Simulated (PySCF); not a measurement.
Gas-phase reaction: 3 F + C₂H₃ (vinyl) = CHF₃ + CH₂

Energies from PySCF (xtb for GFN2), thermal terms from the rigid-rotor harmonic-oscillator model, ideal gas at 1 bar. The comparison is the NASA 1993 polynomial table, which mixes measured and estimated data. † marks an energy on the PBE0/def2-TZVP geometry and frequencies; other levels use their own. 6-31G* has spherical d functions here. Open shells (unrestricted): F (multiplicity 2, electronic degeneracy 6), C₂H₃ (vinyl) (multiplicity 2), CH₂ (multiplicity 3); the rest are closed-shell singlets. GFN2 has no spin-polarisation term. Spin-orbit splitting is ignored; it lowers the true energy and changes the entropy of F. B3LYP is the form with VWN-RPA correlation. The harmonic model lacks anharmonicity and excited electronic states, which grow with temperature; levels with a mode under 35 cm⁻¹ are left out. The table's entry may be an old estimate for C₂H₃ (vinyl), CHF₃, CH₂ (not checked at source).

ΔH° and ΔS° at 298 K: table -842 kJ, -256 J/K; B3LYP/6-31G* -853 kJ, -260 J/K; B3LYP/def2-TZVP† -819 kJ, -260 J/K; BLYP/def2-TZVP† -838 kJ, -260 J/K; GFN2-xTB -688 kJ, -259 J/K; M06-2X/def2-TZVP† -860 kJ, -260 J/K.

Question: With the heat capacities included, give log10 K at 500, 600, 1200, 1400, 2500 K for each.

Answer: 
| T (K) | table | B3LYP/6-31G* | B3LYP/def2-TZVP† | BLYP/def2-TZVP† | GFN2-xTB | M06-2X/def2-TZVP† |
|---|---|---|---|---|---|---|
| 500 | 74.5 | 75.5 | 71.9 | 73.8 | 58.3 | 76.2 |
| 600 | 59.7 | 60.6 | 57.5 | 59.1 | 46.3 | 61.1 |
| 1200 | 22.7 | 23.1 | 21.6 | 22.4 | 16.1 | 23.4 |
| 1400 | 17.4 | 17.7 | 16.4 | 17.1 | 11.7 | 18.0 |
| 2500 | 3.4 | 3.5 | 2.7 | 3.1 | 0.3 | 3.6 |
Ten kJ in ΔG° is worth 1.04 decades in K at 500 K and 0.21 at 2500 K. Holding ΔH° and ΔS° at their 298 K values would give 4.2 (table), 4.3 (B3LYP/6-31G*), 3.5 (B3LYP/def2-TZVP†) at 2500 K.
